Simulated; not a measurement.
Molecular dynamics of CH5B

The input (input.yaml):

```yaml
crystal:
  periodic: [false, false, false]
  atoms:
    - { symbol: B, position_ang: [-0.276198, -0.880987, 0.060858] }
    - { symbol: C, position_ang: [0.15497, 0.664547, 0.000668] }
    - { symbol: H, position_ang: [0.383635, -1.66802, 0.764109] }
    - { symbol: H, position_ang: [-1.080171, -1.345082, -0.750859] }
    - { symbol: H, position_ang: [0.57547, 1.091157, 0.968731] }
    - { symbol: H, position_ang: [0.998036, 0.871094, -0.681431] }
    - { symbol: H, position_ang: [-0.630315, 1.382079, -0.374862] }
basis:
  gaussian: { orbitals: def2-SVP }
hamiltonian:
  xc: pbe
  dispersion: d4
md:
  timestep: 0.5
  n_steps: 150
  ensemble: nve
  temperature: 700.0
  initial_velocities: maxwell_boltzmann
  seed: 963376
```

Run as:

```bash
$ dft run input.yaml --threads 1 --pin off --max-ram 2048MiB --backend cpu --events-out ev --progress --plain --runs-dir out
```

It goes on from the last frame of an earlier run, with new velocities.

Output, in part (step lines, the closing report, with atoms numbered from 0):

```
md step     0: t =     0.00 fs  T =   700.0 K  F+E_penalty+E_count = -1789.66447983 eV  E_kin = 0.452410 eV  conserved = -1789.21206983 eV  (22 SCF iters)
[... lines left out ...]
Total energy: -1789.65441978 eV, -65.7685868555 hartree
Atom 0 at    -0.234776    -0.850462     0.040952 Å, force    -1.038325     0.058606     0.469378 eV/Å
Atom 1 at     0.140954     0.674033     0.010844 Å, force     0.586641    -1.972771    -0.761191 eV/Å
Atom 2 at     0.174736    -1.683821     0.828058 Å, force     0.584977     0.202001     0.065681 eV/Å
Atom 3 at    -1.119249    -1.346425    -0.638837 Å, force     0.110354     0.238468    -0.436231 eV/Å
Atom 4 at     0.544972     1.013140     0.949657 Å, force     0.606522     0.473717     0.755587 eV/Å
Atom 5 at     0.988097     0.567151    -0.751257 Å, force    -0.347866     0.480944     0.403834 eV/Å
Atom 6 at    -0.619112     1.340800    -0.369715 Å, force    -0.502302     0.519035    -0.497058 eV/Å
Dipole moment:     0.094688     0.160471    -0.039903 e Å
```

The steps, from the saved trajectory:

```json
{"time (fs)": "0.0", "T (K)": "700", "potential energy less start (eV)": "0.000", "conserved less start (meV/atom)": "0.00"}
{"time (fs)": "2.5", "T (K)": "380", "potential energy less start (eV)": "0.209", "conserved less start (meV/atom)": "0.35"}
{"time (fs)": "5.0", "T (K)": "465", "potential energy less start (eV)": "0.153", "conserved less start (meV/atom)": "0.14"}
{"time (fs)": "7.5", "T (K)": "460", "potential energy less start (eV)": "0.157", "conserved less start (meV/atom)": "0.18"}
{"time (fs)": "10.0", "T (K)": "410", "potential energy less start (eV)": "0.189", "conserved less start (meV/atom)": "0.23"}
{"time (fs)": "12.5", "T (K)": "516", "potential energy less start (eV)": "0.120", "conserved less start (meV/atom)": "0.11"}
{"time (fs)": "15.0", "T (K)": "428", "potential energy less start (eV)": "0.177", "conserved less start (meV/atom)": "0.21"}
{"time (fs)": "17.5", "T (K)": "339", "potential energy less start (eV)": "0.235", "conserved less start (meV/atom)": "0.26"}
{"time (fs)": "20.0", "T (K)": "543", "potential energy less start (eV)": "0.103", "conserved less start (meV/atom)": "0.11"}
{"time (fs)": "22.5", "T (K)": "557", "potential energy less start (eV)": "0.094", "conserved less start (meV/atom)": "0.17"}
{"time (fs)": "25.0", "T (K)": "514", "potential energy less start (eV)": "0.122", "conserved less start (meV/atom)": "0.23"}
{"time (fs)": "27.5", "T (K)": "578", "potential energy less start (eV)": "0.079", "conserved less start (meV/atom)": "0.02"}
{"time (fs)": "30.0", "T (K)": "189", "potential energy less start (eV)": "0.333", "conserved less start (meV/atom)": "0.39"}
{"time (fs)": "32.5", "T (K)": "331", "potential energy less start (eV)": "0.239", "conserved less start (meV/atom)": "0.16"}
{"time (fs)": "35.0", "T (K)": "471", "potential energy less start (eV)": "0.149", "conserved less start (meV/atom)": "0.13"}
{"time (fs)": "37.5", "T (K)": "525", "potential energy less start (eV)": "0.115", "conserved less start (meV/atom)": "0.29"}
{"time (fs)": "40.0", "T (K)": "732", "potential energy less start (eV)": "-0.020", "conserved less start (meV/atom)": "0.02"}
{"time (fs)": "42.5", "T (K)": "449", "potential energy less start (eV)": "0.164", "conserved less start (meV/atom)": "0.22"}
{"time (fs)": "45.0", "T (K)": "275", "potential energy less start (eV)": "0.277", "conserved less start (meV/atom)": "0.31"}
{"time (fs)": "47.5", "T (K)": "420", "potential energy less start (eV)": "0.181", "conserved less start (meV/atom)": "0.08"}
{"time (fs)": "50.0", "T (K)": "347", "potential energy less start (eV)": "0.230", "conserved less start (meV/atom)": "0.31"}
{"time (fs)": "52.5", "T (K)": "628", "potential energy less start (eV)": "0.047", "conserved less start (meV/atom)": "0.09"}
{"time (fs)": "55.0", "T (K)": "666", "potential energy less start (eV)": "0.023", "conserved less start (meV/atom)": "0.10"}
{"time (fs)": "57.5", "T (K)": "383", "potential energy less start (eV)": "0.207", "conserved less start (meV/atom)": "0.32"}
{"time (fs)": "60.0", "T (K)": "486", "potential energy less start (eV)": "0.139", "conserved less start (meV/atom)": "0.11"}
{"time (fs)": "62.5", "T (K)": "319", "potential energy less start (eV)": "0.248", "conserved less start (meV/atom)": "0.20"}
{"time (fs)": "65.0", "T (K)": "286", "potential energy less start (eV)": "0.270", "conserved less start (meV/atom)": "0.25"}
{"time (fs)": "67.5", "T (K)": "527", "potential energy less start (eV)": "0.112", "conserved less start (meV/atom)": "0.09"}
{"time (fs)": "70.0", "T (K)": "442", "potential energy less start (eV)": "0.169", "conserved less start (meV/atom)": "0.24"}
{"time (fs)": "72.5", "T (K)": "491", "potential energy less start (eV)": "0.137", "conserved less start (meV/atom)": "0.25"}
{"time (fs)": "75.0", "T (K)": "684", "potential energy less start (eV)": "0.010", "conserved less start (meV/atom)": "-0.02"}
```

All steps were run. The conserved energy stayed within 0.39 meV per atom of its start (net change -0.018 meV per atom), so the integration is sound. A run of 0.075 ps of so small a system gives no equilibrium averages.

The same pairs are bonded in the first frame and the last. Pairs count as bonded within 1.25 times the sum of covalent radii (0.12 Å more for H–H).

Last frame:

```xyz
7
Properties=species:S:1:pos:R:3
B -0.235 -0.851 0.041
C 0.141 0.674 0.011
H 0.175 -1.684 0.828
H -1.119 -1.346 -0.639
H 0.545 1.013 0.950
H 0.988 0.567 -0.751
H -0.619 1.341 -0.370
```

Run time: 4 min on 1 thread of AMD EPYC (Zen 3), on a shared host, peak memory 0.099 GiB.
